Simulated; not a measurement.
System: cubic perovskite BaSnO₃. Method: LDA (PAW).

Run with plane-wave cutoff 520 eV, 6×6×6 k mesh, perturbation theory, scalar-relativistic PAW data made under PBE.

The cell has the measured lattice parameters. Conventional cell: a = 4.1160 Å, b = 4.1160 Å, c = 4.1160 Å, α = 90.00°, β = 90.00°, γ = 90.00°.

```xyz
5
Lattice="4.1160 0.0000 0.0000 0.0000 4.1160 0.0000 0.0000 0.0000 4.1160" Properties=species:S:1:pos:R:3 pbc="T T T"
Ba     0.0000     0.0000     0.0000
Sn     2.0580     2.0580     2.0580
O      2.0580     0.0000     2.0580
O      0.0000     2.0580     2.0580
O      2.0580     2.0580     0.0000
```

Harmonic phonon frequencies (cm⁻¹; i marks an imaginary mode; at Γ without the LO shift):

```csv
q point,frequencies
Γ,0 0 0 119 119 119 199 199 199 223 223 223 602 602 602
X,88 88 123 123 136 214 225 225 233 233 238 390 608 608 674
M,72 85 95 95 154 206 206 246 246 300 300 370 462 613 716
R,49i 49i 49i 107 107 107 265 265 265 316 316 316 458 458 736
```

Imaginary modes appear, so the structure is dynamically unstable at this level.

Note: the run warned that the k mesh is coarse for the response to a field; the run finds an imaginary mode (49i cm⁻¹), so the cell is a saddle point at this level; the cell isn't this level's own, so it is under some stress, which shifts stiffness and frequencies.

The program is an electronic-structure code.
